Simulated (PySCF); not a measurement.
Gas-phase reaction: 3 SiCl3OH = 3 SiHCl3 + O3

Method: PySCF energies plus ideal-gas RRHO corrections (1 bar). † marks an energy on the PBE0/def2-TZVP geometry and frequencies; other levels use their own. MP2 and CCSD(T) freeze the core. All species are closed-shell singlets. SiCl3OH: computed as isolated molecules; such fragments, hydroxides, amides, oligomers or adducts are transient or little studied in the gas. MP2 isn't extrapolated to the basis-set limit; its ΔH°(298 K) is 1098.5 kJ in def2-SVP and 1173.4 kJ in def2-TZVPP. CCSD(T) isn't extrapolated to the basis-set limit; its ΔH°(298 K) is 1078.1 kJ in def2-SVP and 1159.2 kJ in def2-TZVPP. The harmonic model lacks anharmonicity and excited electronic states, which grow with temperature; levels with a mode under 35 cm⁻¹ are left out. Strong static correlation: O3. Internal rotation in SiCl3OH is treated as a harmonic vibration of one conformer, which makes the entropy rough. Warning, large T1 diagnostic: O3 (CCSD(T)/def2-TZVPP†).

```json
[
 {"level": "CCSD(T)/def2-TZVPP†", "ΔE electronic, kJ": "1185", "ΔH°(298 K), kJ": "1159", "ΔS°(298 K), J/K": "124", "ΔG°(2500 K), kJ": "906"},
 {"level": "HF/def2-TZVP†", "ΔE electronic, kJ": "1339", "ΔH°(298 K), kJ": "1313", "ΔS°(298 K), J/K": "124", "ΔG°(2500 K), kJ": "1060"},
 {"level": "M06-2X/def2-TZVP†", "ΔE electronic, kJ": "1258", "ΔH°(298 K), kJ": "1232", "ΔS°(298 K), J/K": "124", "ΔG°(2500 K), kJ": "979"},
 {"level": "MP2/def2-TZVPP†", "ΔE electronic, kJ": "1199", "ΔH°(298 K), kJ": "1173", "ΔS°(298 K), J/K": "124", "ΔG°(2500 K), kJ": "921"},
 {"level": "PBE/def2-SVP", "ΔE electronic, kJ": "1017", "ΔH°(298 K), kJ": "991", "ΔS°(298 K), J/K": "121", "ΔG°(2500 K), kJ": "744"},
 {"level": "PBE/def2-TZVP†", "ΔE electronic, kJ": "1060", "ΔH°(298 K), kJ": "1034", "ΔS°(298 K), J/K": "124", "ΔG°(2500 K), kJ": "781"},
 {"level": "PBE0/def2-SVP†", "ΔE electronic, kJ": "1123", "ΔH°(298 K), kJ": "1097", "ΔS°(298 K), J/K": "124", "ΔG°(2500 K), kJ": "845"},
 {"level": "PBE0/def2-TZVP", "ΔE electronic, kJ": "1160", "ΔH°(298 K), kJ": "1135", "ΔS°(298 K), J/K": "124", "ΔG°(2500 K), kJ": "882"},
 {"level": "r2SCAN/def2-TZVP†", "ΔE electronic, kJ": "1154", "ΔH°(298 K), kJ": "1128", "ΔS°(298 K), J/K": "124", "ΔG°(2500 K), kJ": "876"},
 {"level": "ωB97M-V/def2-TZVP†", "ΔE electronic, kJ": "1208", "ΔH°(298 K), kJ": "1183", "ΔS°(298 K), J/K": "124", "ΔG°(2500 K), kJ": "930"}
]
```
ΔH° is lowest at PBE/def2-SVP and highest at HF/def2-TZVP†. No reference value is set beside these.
